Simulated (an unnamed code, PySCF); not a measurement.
Lewis adducts of Al(Cl)3. Isolated molecules, 0 K electronic values unless said otherwise. One relaxed conformer stands for each flexible species; it need not be the lowest. Strings in code marks are SMILES. Quantity: electronic binding energy of the ligand (relaxed singlet parts, no counterpoise or zero-point term). Level 1: PBE-D3(BJ)/def2-TZVP // PBE0-D3(BJ)/def2-SVP (PySCF). Level 2: frozen-core CCSD(T)/cc-pVTZ // PBE0-D3(BJ)/def2-SVP (unnamed code).

```json
[
 {"case": "H2O: [Al(Cl)3(H2O)]", "level 1 (kcal/mol)": "27.8", "level 2 (kcal/mol)": "29.1"},
 {"case": "CH3CN: [Al(Cl)3(CH3CN)]", "level 1 (kcal/mol)": "28.3", "level 2 (kcal/mol)": "28.8"},
 {"case": "CH3OH: [Al(Cl)3(CH3OH)]", "level 1 (kcal/mol)": "30.8", "level 2 (kcal/mol)": "withheld"},
 {"case": "O(CH3)2: [Al(Cl)3(O(CH3)2)]", "level 1 (kcal/mol)": "31.2", "level 2 (kcal/mol)": "34.6"},
 {"case": "N(CH3)3: [Al(Cl)3(N(CH3)3)]", "level 1 (kcal/mol)": "43.0", "level 2 (kcal/mol)": "46.7"}
]
```

Fit level 2 = a + b·x to the 4 complete rows by least squares, with x = level 1 in kcal/mol. Give a, b and the rms residual, and predict the withheld value.

Means of the 4 rows: x̄ = 32.575, ȳ = 34.8 kcal/mol. Σ(x − x̄)² = 151.65 and Σ(x − x̄)(y − ȳ) = 177.2, so b = 1.168 and a = ȳ − b·x̄ = -3.25 kcal/mol. The rms residual is 0.88 kcal/mol. At x = 30.8 the line gives 32.7 kcal/mol. The run for CH3OH: [Al(Cl)3(CH3OH)] gave 33.3 kcal/mol, so the line is off by 0.6 kcal/mol, within twice the rms residual.

Codes: unnamed code, PySCF.
